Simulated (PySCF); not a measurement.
## Property card for `[C-]#[N+]CC#C` (1-isocyanoprop-2-yne)

Species: 1-isocyanoprop-2-yne, C4H3N.
Numbering: `[C-:1]#[N+:2][CH2:3][C:4]#[CH:5]` (hydrogens: H6, H7 on C3; H8 on C5)

Among its groups: isocyanide and alkyne.

**PBE0-D3(BJ)/def2-TZVP geometry optimisation, gas phase (PySCF)**

```yaml
Point_group: Cs
Rotational_constants_A_B_C: 20.878, 3.086, 2.734 GHz
```

From B97-2/pcSseg-2 ground state and GIAO shieldings, non-relativistic (PySCF):

```yaml
Dipole_moment: 3.59 D
HOMO_energy: -8.25 eV
LUMO_energy: -0.11 eV
HOMO–LUMO_gap: 8.14 eV
13C_chemical_shifts_computed_TMS_as_zero_by_class: 180.0 (C1), 78.8 (C4), 78.4 (C5), 32.7 (C3) ppm
1H_chemical_shifts_computed_TMS_as_zero_by_class: 4.20 (H6/H7), 2.02 (H8) ppm
Isotropic_shieldings_of_nuclei_other_than_C_and_H_by_class: 84 (N2) ppm
```

Monoisotopic mass (most abundant isotopes): 65.0265 u.

The rotational constants make it an asymmetric top with κ = (2B − A − C)/(A − C) = -0.96, nearer the prolate limit (−1). In atomic units the dipole is 1.41 e·bohr (1 au = 2.5417 D). With B = h/(8π²I), that is 505.379 GHz u Å² over I, the principal moments of inertia are 24.2, 163.8 and 184.8 u Å² (most abundant isotopes); the inertial defect Ic − Ia − Ib is -3.2 u Å² (zero for a rigid planar frame, negative otherwise).

Isolated species at its PBE0-D3(BJ)/def2-TZVP geometry, gas phase.

Wall-clock times with 8 atoms in the input: B97-2/pcSseg-2 NMR shielding, 13 s; PBE0-D3(BJ)/def2-TZVP geometry optimisation, 59 s. They ran on one thread of Arm Neoverse V1. Each time covers all that its run computed. The hosts were shared with other jobs.
